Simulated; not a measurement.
Input (CCSD(T)/cc-pVTZ):

Input:
```yaml
crystal:
  periodic: [false, false, false]
  atoms:
    - {symbol: C, position_ang: [-0.05316392, -0.04635286, -0.58158914]}
    - {symbol: O, position_ang: [-0.06242287, 0.00239196, 0.58918395]}
    - {symbol: H, position_ang: [0.81836650, 0.25898153, -1.22393672]}
basis:
  gaussian:
    orbitals: cc-pVTZ
magnetization: {spin_polarized: true, initial_magnetization: 1}
correlation: {method: ccsd_t, electrons: outside_noble_gas}
```

Output:

```
Functional definition: HF
integrals: 0.07 GiB planned
440 factors; integrals over basis functions are off by at most 1.2e-3 eV
mean field: 0.11 GiB planned
mean field evaluation 1: about -3081.2387 eV, gradient 1.9e1 eV
mean field evaluation 2: about -3081.2408 eV, gradient 1.9e1 eV
mean field evaluation 4: about -3082.8006 eV, gradient 2.2e0 eV
mean field evaluation 8: about -3082.8563 eV, gradient 4.0e-2 eV
mean field evaluation 16: about -3082.7981 eV, gradient 2.2e0 eV
mean field evaluation 32: about -3080.1344 eV, gradient 3.3e0 eV
mean field -3082.85638616 eV, -113.2928825563 hartree, gradient 2.2e-6 eV, S^2 0.765116; 0 other end points of the search recorded, 0 dependent functions left out
2 core orbitals not correlated
reference -3082.85638616 eV, -113.2928825563 hartree; 6, 5 occupied and 66, 67 virtual orbitals, 440 factors
second order -9.99109760 eV of doubles, -0.00000000 eV of singles
coupled cluster: 0.22 GiB planned
cycle   1  -9.76448025 eV  change    2.3e-1 eV  update   9.3e-2
cycle   2  -10.09659845 eV  change   -3.3e-1 eV  update   3.0e-2
cycle   3  -10.19061578 eV  change   -9.4e-2 eV  update   1.8e-2
cycle   4  -10.18026059 eV  change    1.0e-2 eV  update   5.3e-3
cycle   5  -10.18092828 eV  change   -6.7e-4 eV  update   2.8e-3
cycle   6  -10.18150949 eV  change   -5.8e-4 eV  update   1.1e-3
cycle   7  -10.18146681 eV  change    4.3e-5 eV  update   4.4e-4
cycle   8  -10.18159917 eV  change   -1.3e-4 eV  update   1.6e-4
cycle   9  -10.18157094 eV  change    2.8e-5 eV  update   4.8e-5
cycle  10  -10.18155359 eV  change    1.7e-5 eV  update   1.6e-5
cycle  11  -10.18156804 eV  change   -1.4e-5 eV  update   6.3e-6
cycle  12  -10.18156559 eV  change    2.4e-6 eV  update   2.8e-6
perturbative correction -0.45905348 eV, -0.0168699041 hartree
Total energy: -3093.49700522 eV, -113.6839180944 hartree
```

It need not be the lowest isomer of its formula.
